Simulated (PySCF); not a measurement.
One of the candidates below gave these computed data.

All candidates are C3H7N.

* Triplet: lowest triplet excitation (Tamm–Dancoff): 5.71 eV [TDA CAM-B3LYP/def2-SVPD]
* Polarisability: 42.9 au [CAM-B3LYP/def2-SVPD]
* UV, first state: lowest singlet excitation: 5.98 eV (207 nm, f = 0.000) [TDDFT CAM-B3LYP/def2-SVPD]
* Dipole: 1.33 D [CAM-B3LYP/def2-SVPD]
* UV, strongest line: among the 8 lowest singlet transitions: S8 at 9.08 eV (137 nm, f = 0.090) [TDDFT CAM-B3LYP/def2-SVPD]
* Rotational structure: rotational constants A, B, C: 11.639, 11.594, 6.653 GHz [GFN2-xTB]

Gas-phase values; electronic properties from PySCF, density fitting. Levels stand in brackets. Isolated species at its GFN2-xTB geometry, gas phase.

Question: Which candidate is it?
A. `C1CNC1`
B. `C/C=N\C`
C. `C[C@@H]1CN1`

Answer: A. It is `C1CNC1`. Numbering: `[CH2:1]1[CH2:2][NH:3][CH2:4]1`. Its formula, C3H7N, gives 1 degree of unsaturation: 1 ring and 0 π bonds in the structure found. The optimised geometry has point group Cs and is an asymmetric top.

The others, at the same levels:
- `C/C=N\C` fails: its computed lowest singlet excitation is 4.99 eV (248 nm, f = 0.002) (against 5.98 eV), lowest triplet excitation (Tamm–Dancoff) is 4.21 eV (against 5.71 eV) and strongest line among the 8 lowest singlet transitions is S6 at 8.04 eV (154 nm, f = 0.337) (against S8 at 9.08 eV).
- `C[C@@H]1CN1` fails: its computed lowest singlet excitation is 6.74 eV (184 nm, f = 0.008) (against 5.98 eV), lowest triplet excitation (Tamm–Dancoff) is 6.50 eV (against 5.71 eV) and rotational constant A is 17.156 GHz (against 11.639 GHz).

Timing: 3 timed runs behind this (TDDFT CAM-B3LYP/def2-SVPD; inputs of 11 atoms) took 9.5 to 11 s of wall time each, on one thread (processor not recorded).
